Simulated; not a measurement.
**Cohesive energy of zinc-blende AgI (metastable phase) at several levels of theory**

No measured value is used here.

```csv
level (code),value (eV/atom),cell (Å³/atom)
LDA,2.91,31.97
PBE,2.19,36.39
PBEsol,2.52,33.54
PBEsol-D3(BJ),2.85,32.11
rVV10,2.48,36.03
B3LYP (VWN-RPA form),1.94,38.71
HSE06-D3(BJ),2.61,33.70
LC-ωPBE,2.24,34.94
PBE0,2.19,36.16
Hartree–Fock,1.53,45.12
```

Free atoms are spin-polarised, in the lowest state found; at levels without +SOC their spin–orbit coupling is left out.  Density-functional levels without +SOC have no spin–orbit coupling, which shifts binding energies of heavy elements. rVV10: the free atom's electronic state is in doubt. B3LYP (VWN-RPA form), Hartree–Fock: the cell is over a tenth larger than the published one: the level's own overestimate first of all, though another phase or state, or a fault of the published cell, is possible. Each level is taken at its own relaxed cell. Cutoffs and k meshes differ between the levels. The program's density-functional and Hartree–Fock values are scalar-relativistic unless marked +SOC, with PAW data made under PBE.

The program is an electronic-structure code.
